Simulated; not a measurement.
# Molecular dynamics of CH5B

The input (input.yaml):

```yaml
crystal:
  periodic: [false, false, false]
  atoms:
    - { symbol: B, position_ang: [7.1e-05, -0.017653, 0.022796] }
    - { symbol: C, position_ang: [-0.011775, -0.077822, 1.573843] }
    - { symbol: H, position_ang: [-0.965886, -0.376833, 2.032973] }
    - { symbol: H, position_ang: [0.829668, -0.613101, 2.038698] }
    - { symbol: H, position_ang: [0.127801, 0.993154, 1.847373] }
    - { symbol: H, position_ang: [1.039324, -0.093965, -0.594794] }
    - { symbol: H, position_ang: [-1.019203, 0.186219, -0.59939] }
basis:
  gaussian: { orbitals: def2-SVP }
hamiltonian:
  xc: r2scan
  dispersion: d4
md:
  timestep: 4.0
  n_steps: 40
  ensemble: nve
  temperature: 300.0
  initial_velocities: maxwell_boltzmann
  seed: 444314
```

Command:

```bash
$ dft run input.yaml --threads 1 --pin off --max-ram 2048MiB --backend cpu --events-out ev --progress --plain --runs-dir out
```

It starts from a relaxed structure.

Output, in part (step lines, the closing report, with atoms numbered from 0):

```
md step     0: t =     0.00 fs  T =   300.0 K  F+E_penalty+E_count = -1791.50934435 eV  E_kin = 0.193890 eV  conserved = -1791.31545435 eV  (22 SCF iters)
md step    16: t =    64.00 fs  T = 55605.7 K  F+E_penalty+E_count = -1764.93558740 eV  E_kin = 35.937985 eV  conserved = -1728.99760230 eV  (866 SCF iters)
md step    17: t =    68.00 fs  T = 53711.7 K  F+E_penalty+E_count = -1763.97880070 eV  E_kin = 34.713903 eV  conserved = -1729.26489741 eV  (902 SCF iters)
md step    18: t =    72.00 fs  T = 53549.8 K  F+E_penalty+E_count = -1763.85860997 eV  E_kin = 34.609262 eV  conserved = -1729.24934835 eV  (423 SCF iters)
md step    19: t =    76.00 fs  T = 54395.3 K  F+E_penalty+E_count = -1764.27151988 eV  E_kin = 35.155702 eV  conserved = -1729.11581781 eV  (491 SCF iters)
md step    20: t =    80.00 fs  T = 57561.7 K  F+E_penalty+E_count = -1766.88166860 eV  E_kin = 37.202119 eV  conserved = -1729.67954935 eV  (272 SCF iters)
md step    21: t =    84.00 fs  T = 16657538.4 K  F+E_penalty+E_count = -1655.79015531 eV  E_kin = 10765.767005 eV  conserved = 9109.97684969 eV  (415 SCF iters)
md step    22: t =    88.00 fs  T = 67097147.6 K  F+E_penalty+E_count = -1756.73176570 eV  E_kin = 43364.886111 eV  conserved = 41608.15434521 eV  (3573 SCF iters)
[... lines left out ...]
md step    37: t =   148.00 fs  T = 67097095.9 K  F+E_penalty+E_count = -1756.69312494 eV  E_kin = 43364.852699 eV  conserved = 41608.15957389 eV  (611 SCF iters)
md step    38: t =   152.00 fs  T = 67097095.5 K  F+E_penalty+E_count = -1756.69286368 eV  E_kin = 43364.852437 eV  conserved = 41608.15957345 eV  (512 SCF iters)
md step    39: t =   156.00 fs  T = 67097095.1 K  F+E_penalty+E_count = -1756.69262956 eV  E_kin = 43364.852203 eV  conserved = 41608.15957307 eV  (405 SCF iters)
md step    40: t =   160.00 fs  T = 67097094.8 K  F+E_penalty+E_count = -1756.69241833 eV  E_kin = 43364.851991 eV  conserved = 41608.15957279 eV  (2438 SCF iters)
Total energy: -1756.69245226 eV, -64.5572568918 hartree
Atom 0 at   -12.700464   -85.734631   177.620184 Å, force     0.000003     0.000010    -0.000016 eV/Å
Atom 1 at    -0.597935    -2.606435    -2.594782 Å, force    -0.000129     0.000031     0.000170 eV/Å
Atom 2 at   -13.874920    -4.995706    10.560091 Å, force     0.000112    -0.000023    -0.000143 eV/Å
Atom 3 at    36.920810   -11.836292    33.188543 Å, force     0.000010    -0.000019     0.000008 eV/Å
Atom 4 at    -1.932292    32.603160     8.328291 Å, force    -0.000003    -0.000037    -0.000009 eV/Å
Atom 5 at   116.249755   863.396396 -1901.242385 Å, force    -0.000000    -0.000000     0.000000 eV/Å
Atom 6 at     5.836000    70.304601    -1.028735 Å, force     0.000006     0.000038    -0.000010 eV/Å
Dipole moment:   -12.857826   -85.627342   169.372925 e Å
```

The steps, from the saved trajectory:

| time (fs) | T (K) | potential energy less start (eV) | conserved less start (meV/atom) |
| --- | --- | --- | --- |
| 0 | 300 | 0.000 | 0.00 |
| 4 | 163 | 0.326 | 33.97 |
| 8 | 1713 | 1.175 | 298.32 |
| 12 | 8972 | 5.817 | 1631.67 |
| 16 | 11387 | 11.086 | 2607.29 |
| 20 | 17976 | 16.705 | 4018.40 |
| 24 | 15174 | 18.152 | 3966.44 |
| 28 | 14966 | 18.120 | 3942.71 |
| 32 | 14761 | 18.307 | 3950.54 |
| 36 | 14522 | 18.552 | 3963.35 |
| 40 | 14776 | 18.236 | 3941.68 |
| 44 | 14851 | 18.321 | 3960.69 |
| 48 | 14508 | 18.953 | 4019.31 |
| 52 | 15085 | 18.292 | 3978.13 |
| 56 | 22588 | 20.648 | 5007.54 |
| 60 | 54897 | 24.027 | 8473.25 |
| 64 | 55606 | 26.574 | 8902.55 |
| 68 | 53712 | 27.531 | 8864.37 |
| 72 | 53550 | 27.651 | 8866.59 |
| 76 | 54395 | 27.238 | 8885.66 |
| 80 | 57562 | 24.628 | 8805.13 |
| 84 | 16657538 | 135.719 | 1557327.47 |
| 88 | 67097148 | 34.778 | 6199924.26 |
| 92 | 67097137 | 34.790 | 6199925.09 |
| 96 | 67097124 | 34.798 | 6199925.04 |
| 100 | 67097116 | 34.803 | 6199925.02 |
| 104 | 67097111 | 34.807 | 6199925.02 |
| 108 | 67097107 | 34.809 | 6199925.01 |
| 112 | 67097104 | 34.811 | 6199925.01 |
| 116 | 67097103 | 34.812 | 6199925.01 |
| 120 | 67097101 | 34.813 | 6199925.01 |
| 124 | 67097100 | 34.814 | 6199925.01 |
| 128 | 67097099 | 34.814 | 6199925.00 |
| 132 | 67097098 | 34.815 | 6199925.00 |
| 136 | 67097097 | 34.815 | 6199925.00 |
| 140 | 67097097 | 34.816 | 6199925.00 |
| 144 | 67097096 | 34.816 | 6199925.00 |
| 148 | 67097096 | 34.816 | 6199925.00 |
| 152 | 67097095 | 34.816 | 6199925.00 |
| 156 | 67097095 | 34.817 | 6199925.00 |
| 160 | 67097095 | 34.817 | 6199925.00 |

All steps were run. The conserved energy changed by up to 6.2e+06 meV per atom, so the integration failed: the time step of 4 fs is too long for the fastest motions that this run met, and the later frames carry no physical meaning.

Parted: B1–C2 1.55 → 198.83 Å, B1–H6 1.21 → 2288.92 Å, B1–H7 1.21 → 237.92 Å, C2–H3 1.10 → 18.84 Å, C2–H4 1.10 → 52.66 Å, C2–H5 1.11 → 36.89 Å. It ends as B + C + H + H + H + H + H. Pairs count as bonded within 1.25 times the sum of covalent radii (0.12 Å more for H–H).

Last frame:

```xyz
7
Properties=species:S:1:pos:R:3
B -12.700 -85.735 177.620
C -0.598 -2.606 -2.595
H -13.875 -4.996 10.560
H 36.921 -11.836 33.188
H -1.932 32.603 8.328
H 116.250 863.396 -1901.242
H 5.836 70.305 -1.029
```

Time of the run: 8.4 min on 1 thread of Arm Neoverse V2, with other jobs on the host, peak memory 0.1 GiB.
